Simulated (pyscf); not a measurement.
`[OH][Sn][OH]` [singlet] + `[H][H]` → `[OH2]` + `[OH][SnH]` [singlet], a four-centre exchange (singlet surface; O–Sn, H–H broken, H–O, H–Sn formed). Single points on ωB97X-D3(BJ)/def2-SVP structures (PySCF, gas phase). Energies in kcal/mol from the separated reactants.

Small-basis levels: PySCF, no dispersion term, spherical d functions. 

Quick B3LYP/6-31G*+LANL2DZ single points give ΔE‡ = 29.2 kcal/mol and ΔE = +24.1 kcal/mol. What does ωB97M-D3(BJ)/def2-TZVP give, and how far is the quick result from it?

ωB97M-D3(BJ)/def2-TZVP gives ΔE‡ = 25.0 kcal/mol and ΔE = +17.0 kcal/mol. B3LYP/6-31G*+LANL2DZ lies 4.3 kcal/mol over it in the barrier and 7.1 kcal/mol over it in the reaction energy, so on this step it does not hold to within 3.0 kcal/mol. ωB97M-D3(BJ)/def2-TZVP has limits of its own. On the product side the descent ends in an adduct with a O–Sn contact, 14.6 kcal/mol under the separated species and 20.8 kcal/mol under the saddle at ωB97X-D3(BJ)/def2-TZVP. What is counted as broken (O–Sn) persists as a longer contact in the product adduct; parting that adduct is a step of its own. At the saddle there is also a short H–Sn contact that neither side keeps. This is the saddle that the search found; another between the same sides may lie lower. In the def2 sets elements past Kr carry core potentials, without spin-orbit coupling.
